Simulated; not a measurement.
The pair A = H2O (SMILES O) (first 3 atoms), B = H2O (SMILES O); geometry from B3LYP-D3(BJ)/def2-TZVP.
(charge 0, multiplicity 1):
```xyz
6

O     -0.0923     0.2460     0.6045
H      0.7779     0.2731     0.1918
H     -0.5507    -0.4981     0.1986
O      0.2695    -0.3682     3.4119
H      0.1093    -0.0922     2.4952
H     -0.1261     0.3173     3.9581
```

Cores are frozen in the correlated methods. MP2 and its Hartree–Fock in aug-cc-pVQZ are density fitted.

Codes used: unnamed code (Gaussian orbitals).

The counterpoise-corrected interaction energy is E(AB) − E(A in the pair's basis) − E(B in the pair's basis). Total energies (hartree):

```tsv
level	AB	A in the pair's basis	B in the pair's basis
HF/aug-cc-pVTZ	-152.1258403	-76.0602242	-76.0599084
MP2/aug-cc-pVTZ	-152.6661560	-76.3293652	-76.3291751
HF/aug-cc-pVQZ	-152.1365022	-76.0655290	-76.0652140
MP2/aug-cc-pVQZ	-152.7116525	-76.3519890	-76.3517786
CCSD(T)/aug-cc-pVTZ	-152.6928880	-76.3427067	-76.3425199
```

Work out the counterpoise-corrected interaction energy at the basis-set limit: extrapolate the MP2 correlation part as X⁻³, take Hartree–Fock from the larger set, and add the CCSD(T) − MP2 difference of aug-cc-pVTZ.


1. Differences (1 hartree = 627.509 kcal/mol): HF/aug-cc-pVTZ -3.582; MP2/aug-cc-pVTZ -4.779; HF/aug-cc-pVQZ -3.614; MP2/aug-cc-pVQZ -4.948; CCSD(T)/aug-cc-pVTZ -4.808.
2. Correlation parts, MP2 less HF: -1.197 in aug-cc-pVTZ (X = 3), -1.334 in aug-cc-pVQZ (X = 4).
3. Limit (4³·(-1.334) − 3³·(-1.197))/(4³ − 3³) = -1.434; with HF/aug-cc-pVQZ it gives -5.048.
4. CCSD(T) less MP2 in aug-cc-pVTZ: -0.029.
Result: -5.08 kcal/mol, against -4.78 at MP2/aug-cc-pVTZ. It is an estimate of this method's limit, not of the exact value.

The program is a quantum-chemistry and plane-wave code.
